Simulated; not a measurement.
# Na + HLi (NaLiH) radical: an exchange reaction of three atoms

A grid of calculations on Na + HLi (the system Na + HLi), spin multiplicity 2, to see where the energy is lowest and how it rises around there.

Computed with an electronic-structure code. Level: UHF/aug-cc-pVTZ.

## (1) Reference run: LiH, relaxed

input.yaml reads:

```yaml
crystal:
  periodic: [false, false, false]
  atoms:
    - { symbol: H, position_ang: [0.0, 0.0, 0.0] }
    - { symbol: Li, position_ang: [1.59, 0.0, 0.0] }
basis:
  gaussian: { orbitals: aug-cc-pVTZ }
hamiltonian:
  xc: hf
output:
  forces: true
relax:
  f_tol: 0.003
  max_steps: 120
```

On the command line:

```
dft run input.yaml --threads 1 --pin off --max-ram 2560MiB --backend cpu --events-out ev --progress --plain --runs-dir out
```

Log, cut to the lines that bear on the results:

```text
Warning: RAYON_NUM_THREADS=1 ignored (pool sized by the plan → 1); use --threads N
[...]
Functional definition: HF
[...]
235 factors; their error is unknown
[...]
mean field -217.33113952 eV, -7.9867720651 hartree, gradient 2.1e-5 eV, S^2 0.000000; 0 other end points of the search recorded, 0 dependent functions left out
[...]
reference -217.33113952 eV, -7.9867720651 hartree; 2, 2 occupied and 67, 67 virtual orbitals, 235 factors
relax step   1: F+E_penalty+E_count = -217.33113952 eV  Δ(F+E_penalty+E_count) = +0.000e0 eV  max|allowed force component| = 1.197e-1 eV/Å  Δτ_max = 0.0000 Å  (23 SCF iters, accepted)
[...]
relax step   2: F+E_penalty+E_count = -217.33218044 eV  Δ(F+E_penalty+E_count) = -1.041e-3 eV  max|allowed force component| = 4.966e-3 eV/Å  Δτ_max = 0.0084 Å  (22 SCF iters, accepted)
[...]
relax step   3: F+E_penalty+E_count = -217.33218231 eV  Δ(F+E_penalty+E_count) = -1.865e-6 eV  max|allowed force component| = 4.217e-5 eV/Å  Δτ_max = 0.0004 Å  (22 SCF iters, accepted)
235 factors; their error is unknown
[...]
mean field -217.33218231 eV, -7.9868103867 hartree, gradient 2.0e-5 eV, S^2 0.000000; 1 other end points of the search recorded, 0 dependent functions left out
[...]
reference -217.33218231 eV, -7.9868103867 hartree; 2, 2 occupied and 67, 67 virtual orbitals, 235 factors
Total energy: -217.33218231 eV, -7.9868103867 hartree
Atom 0 at    -0.008805    -0.000000    -0.000000 Å, force     0.000042    -0.000000    -0.000000 eV/Å
Atom 1 at     1.598805     0.000000     0.000000 Å, force    -0.000042     0.000000     0.000000 eV/Å
Dipole moment:     1.256286    -0.000000    -0.000000 e Å
```

Wall time 0.3 s (1 thread of Intel Xeon 6975P-C (Granite Rapids), shared host); peak memory 0.093 GiB.

The steps of the relaxation:

| step | energy from step 1 (eV) | largest force component (eV/Å) |
| --- | --- | --- |
| 1 | 0.0000 | 0.1197 |
| 2 | -0.0010 | 0.0050 |
| 3 | -0.0010 | 0.0000 |

The bond:

| bond | before (Å) | after (Å) | change (Å) |
| --- | --- | --- | --- |
| H1–Li2 | 1.590 | 1.608 | +0.018 |

## (2) The grid

- distance Na1–H2: 17 values from 1.576 to 3.176 Å
- distance H2–Li3: 17 values from 1.272 to 2.872 Å

Nothing else is relaxed (the angle Na1–H2–Li3 is fixed at 160 degrees). Energies count from Na far from the relaxed HLi (each part in its own basis). Points are written as (first, second).

Below, 3 of the grid's runs; all are launched alike.

## (3) Grid point (2.797 Å, 2.373 Å)

input.yaml reads:

```yaml
crystal:
  periodic: [false, false, false]
  atoms:
    - { symbol: Na, position_ang: [-2.797, 0.0, 0.0] }
    - { symbol: H, position_ang: [0.0, 0.0, 0.0] }
    - { symbol: Li, position_ang: [2.229891, 0.811614, 0.0] }
magnetization:
  spin_polarized: true
  initial_magnetization: 1
basis:
  gaussian: { orbitals: aug-cc-pVTZ }
hamiltonian:
  xc: hf
output:
  forces: true
```

On the command line:

```
dft run input.yaml --threads 1 --pin off --max-ram 2560MiB --backend cpu --events-out ev --progress --plain --runs-dir out
```

Log, cut to the lines that bear on the results:

```text
Warning: RAYON_NUM_THREADS=1 ignored (pool sized by the plan → 1); use --threads N
[...]
[... 1 set-up line as earlier in the session ...]
[...]
621 factors; their error is unknown
[...]
mean field -4621.08754663 eV, -169.8218350530 hartree, gradient 4.9e-6 eV, S^2 0.786727; 1 other end points of the search recorded, 0 dependent functions left out
[...]
reference -4621.08754663 eV, -169.8218350530 hartree; 8, 7 occupied and 111, 112 virtual orbitals, 621 factors
Total energy: -4621.08754663 eV, -169.8218350530 hartree
Atom 0 at    -2.797000     0.000000     0.000000 Å, force     0.287368    -0.003217     0.000000 eV/Å
Atom 1 at     0.000000     0.000000     0.000000 Å, force     1.054648     0.495706    -0.000000 eV/Å
Atom 2 at     2.229891     0.811614     0.000000 Å, force    -1.342016    -0.492489     0.000000 eV/Å
Dipole moment:     2.195233     0.516261    -0.000000 e Å
```

Run time: 2.3 s. Hardware: 1 thread of Intel Xeon 6975P-C (Granite Rapids), shared host; peak memory 0.18 GiB.

That is 60 kJ/mol from the zero.

## (4) The run at (2.226 Å, 1.625 Å)

input.yaml reads:

```yaml
crystal:
  periodic: [false, false, false]
  atoms:
    - { symbol: Na, position_ang: [-2.226, 0.0, 0.0] }
    - { symbol: H, position_ang: [0.0, 0.0, 0.0] }
    - { symbol: Li, position_ang: [1.527001, 0.555783, 0.0] }
magnetization:
  spin_polarized: true
  initial_magnetization: 1
basis:
  gaussian: { orbitals: aug-cc-pVTZ }
hamiltonian:
  xc: hf
output:
  forces: true
```

On the command line:

```
dft run input.yaml --threads 1 --pin off --max-ram 2560MiB --backend cpu --events-out ev --progress --plain --runs-dir out
```

Log, cut to the lines that bear on the results:

```text
Warning: RAYON_NUM_THREADS=1 ignored (pool sized by the plan → 1); use --threads N
[...]
[... 1 set-up line as earlier in the session ...]
[...]
621 factors; their error is unknown
[...]
mean field -4622.04152536 eV, -169.8568931247 hartree, gradient 2.7e-5 eV, S^2 0.750287; 1 other end points of the search recorded, 0 dependent functions left out
[...]
reference -4622.04152536 eV, -169.8568931247 hartree; 8, 7 occupied and 111, 112 virtual orbitals, 621 factors
Total energy: -4622.04152536 eV, -169.8568931247 hartree
Atom 0 at    -2.226000     0.000000     0.000000 Å, force    -0.016440     0.000516    -0.000000 eV/Å
Atom 1 at     0.000000     0.000000     0.000000 Å, force     0.121544     0.036985     0.000000 eV/Å
Atom 2 at     1.527001     0.555783     0.000000 Å, force    -0.105105    -0.037502     0.000000 eV/Å
Dipole moment:     2.326557     0.326860     0.000000 e Å
```

Wall time 1.4 s (1 thread of Intel Xeon 6975P-C (Granite Rapids), shared host); peak memory 0.16 GiB.

Energy on the map's scale: −32 kJ/mol.

## (5) The run at (2.122 Å, 2.255 Å)

input.yaml reads:

```yaml
crystal:
  periodic: [false, false, false]
  atoms:
    - { symbol: Na, position_ang: [-2.122, 0.0, 0.0] }
    - { symbol: H, position_ang: [0.0, 0.0, 0.0] }
    - { symbol: Li, position_ang: [2.119007, 0.771255, 0.0] }
magnetization:
  spin_polarized: true
  initial_magnetization: 1
basis:
  gaussian: { orbitals: aug-cc-pVTZ }
hamiltonian:
  xc: hf
output:
  forces: true
```

On the command line:

```
dft run input.yaml --threads 1 --pin off --max-ram 2560MiB --backend cpu --events-out ev --progress --plain --runs-dir out
```

Log, cut to the lines that bear on the results:

```text
Warning: RAYON_NUM_THREADS=1 ignored (pool sized by the plan → 1); use --threads N
[...]
[... 1 set-up line as earlier in the session ...]
[...]
621 factors; their error is unknown
[...]
mean field -4621.63294397 eV, -169.8418780356 hartree, gradient 2.3e-5 eV, S^2 0.750870; 1 other end points of the search recorded, 0 dependent functions left out
[...]
reference -4621.63294397 eV, -169.8418780356 hartree; 8, 7 occupied and 111, 112 virtual orbitals, 621 factors
Total energy: -4621.63294397 eV, -169.8418780356 hartree
Atom 0 at    -2.122000     0.000000     0.000000 Å, force     0.642600     0.005176     0.000000 eV/Å
Atom 1 at     0.000000     0.000000     0.000000 Å, force    -0.171530     0.161096    -0.000000 eV/Å
Atom 2 at     2.119007     0.771255     0.000000 Å, force    -0.471069    -0.166272    -0.000000 eV/Å
Dipole moment:    -2.705532    -0.446523     0.000000 e Å
```

Wall time 1.7 s (1 thread of Intel Xeon 6975P-C (Granite Rapids), shared host); peak memory 0.15 GiB.

That is 8 kJ/mol from the zero.

## (6) All points together

289 points were computed. Energies in kJ/mol, from Na far from the relaxed HLi (each part in its own basis); the table lists every other line.

| distance H2–Li3 (Å) ↓, distance Na1–H2 (Å) → | 1.576 | 1.683 | 1.840 | 2.023 | 2.226 | 2.444 | 2.677 | 2.921 | 3.176 |
| --- | --- | --- | --- | --- | --- | --- | --- | --- | --- |
| 2.872 | 69 | 45 | 29 | 29 | 42 | 63 | 88 | 104 | 112 |
| 2.617 | 59 | 35 | 19 | 19 | 32 | 53 | 77 | 91 | 97 |
| 2.373 | 48 | 24 | 9 | 8 | 21 | 41 | 57 | 64 | 69 |
| 2.140 | 37 | 13 | −2 | −3 | 10 | 19 | 24 | 30 | 35 |
| 1.922 | 28 | 4 | −11 | −11 | −10 | −9 | −4 | 1 | 6 |
| 1.719 | 26 | 3 | −13 | −24 | −28 | −27 | −22 | −17 | −12 |
| 1.536 | 36 | 12 | −13 | −26 | −30 | −28 | −24 | −18 | −14 |
| 1.379 | 60 | 31 | 6 | −7 | −11 | −9 | −4 | 2 | 6 |
| 1.272 | 92 | 62 | 37 | 24 | 21 | 23 | 28 | 33 | 38 |

On the same grid, ⟨S²⟩ (ħ²):

```
distance H2–Li3 (Å) ↓, distance Na1–H2 (Å) →  1.576  1.683  1.840  2.023  2.226  2.444  2.677  2.921  3.176
                                       2.872   0.75   0.75   0.75   0.75   0.75   0.75   0.93   1.28   1.39
                                       2.617   0.75   0.75   0.75   0.75   0.75   0.76   0.88   1.12   1.18
                                       2.373   0.75   0.75   0.75   0.75   0.75   0.76   0.80   0.78   0.78
                                       2.140   0.75   0.75   0.75   0.75   0.75   0.76   0.75   0.75   0.75
                                       1.922   0.75   0.75   0.75   0.75   0.75   0.75   0.75   0.75   0.75
                                       1.719   0.75   0.75   0.75   0.75   0.75   0.75   0.75   0.75   0.75
                                       1.536   0.75   0.75   0.75   0.75   0.75   0.75   0.75   0.75   0.75
                                       1.379   0.75   0.75   0.75   0.75   0.75   0.75   0.75   0.75   0.75
                                       1.272   0.75   0.75   0.75   0.75   0.75   0.75   0.75   0.75   0.75
```

On the same grid, dipole moment (D):

```tsv
distance H2–Li3 (Å) ↓, distance Na1–H2 (Å) →	1.576	1.683	1.840	2.023	2.226	2.444	2.677	2.921	3.176
2.872	10.5	10.8	11.2	11.8	12.5	13.1	10.5	2.4	1.2
2.617	11.0	11.3	11.8	12.3	13.0	13.4	9.5	3.3	5.6
2.373	11.5	11.8	12.3	12.8	13.3	12.7	9.6	11.3	11.4
2.140	11.9	12.2	12.7	13.1	12.9	11.3	11.7	11.5	11.1
1.922	12.3	12.6	13.0	13.1	11.7	11.6	11.3	10.9	10.4
1.719	12.4	12.8	13.3	11.8	11.5	11.2	10.7	10.3	9.8
1.536	11.8	10.8	11.4	11.3	11.0	10.7	10.2	9.8	9.3
1.379	7.3	9.7	10.6	10.8	10.6	10.3	9.8	9.4	8.9
1.272	6.7	8.9	10.0	10.4	10.3	10.0	9.6	9.1	8.7
```

## (7) Results

| quantity | value |
| --- | --- |
| lowest point | (2.226 Å, 1.625 Å), −32 kJ/mol |
| highest computed point | (3.176 Å, 2.872 Å), 143 kJ/mol above the lowest |
| ⟨S²⟩ (ħ²) | 0.75 at (3.176 Å, 1.625 Å) to 1.39 at (3.176 Å, 2.872 Å); 0.75 at the lowest point |
| dipole moment (D) | 0.7 at (3.047 Å, 2.872 Å) to 13.4 at (2.444 Å, 2.617 Å); 11.3 at the lowest point |
| time for the whole task | 8.6 min on 1 thread, shared host |

The lowest computed point is at (2.226 Å, 1.625 Å), −32 kJ/mol from Na far from the relaxed HLi (each part in its own basis). No other kind of well shows on this grid. The highest computed point, (3.176 Å, 2.872 Å), lies 143 kJ/mol above the lowest. Round the minimum the two coordinates are nearly uncoupled.
